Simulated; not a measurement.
in.yaml

```yaml
crystal:
  periodic: [false, false, false]
  atoms:
    - {symbol: Ge, position_ang: [0.000000, 0.000000, 0.820452]}
    - {symbol: P, position_ang: [0.000000, 0.000000, -1.749476]}
    - {symbol: H, position_ang: [0.000000, 1.065765, -2.683586]}
    - {symbol: H, position_ang: [0.000000, -1.065765, -2.683586]}
basis:
  gaussian: {orbitals: cc-pVDZ}
total_charge: 1
magnetization: {spin_polarized: false, initial_magnetization: 2}
correlation: {method: mp2, electrons: valence}
accuracy: high
```

```sh
$ dft run in.yaml --threads 1 --pin off --events-out ev --progress --plain --max-ram 2393MiB
```

Output:

```
1109 factors; integrals over basis functions are off by at most 4.4e-9 eV
mean field evaluation 1: about -65766.8039 eV, gradient 1.1e1 eV
mean field evaluation 2: about -65766.8266 eV, gradient 1.1e1 eV
mean field evaluation 4: about -65767.8707 eV, gradient 1.3e0 eV
mean field evaluation 8: about -65767.8853 eV, gradient 4.6e-4 eV
mean field evaluation 16: about -65767.5045 eV, gradient 1.3e-1 eV
mean field evaluation 32: about -65767.2544 eV, gradient 4.3e0 eV
mean field evaluation 64: about -65767.8853 eV, gradient 2.2e-8 eV
mean field -65767.88527482 eV, -2416.9252047760 hartree, gradient 2.2e-8 eV, S^2 2.000000; 7 other end points of the search recorded, 0 dependent functions left out
mean field evaluation 96: about -65768.0530 eV, gradient 1.8e0 eV
14 core orbitals not correlated: weight in the atoms' cores, before any rotation towards them, 1.000 or more for the frozen orbitals, at most 0.000 for the correlated occupied ones
reference -65767.88527482 eV, -2416.9252047760 hartree; 11, 9 occupied and 30, 32 virtual orbitals, 1109 factors
second order -4.55679600 eV of doubles, -0.11827534 eV of singles
Total energy: -65772.56034616 eV, -2417.0970104787 hartree
```

Ran on 1 thread of Intel Xeon 6975P-C, shared host: 3.8 s wall, 0.25 GiB peak host memory.
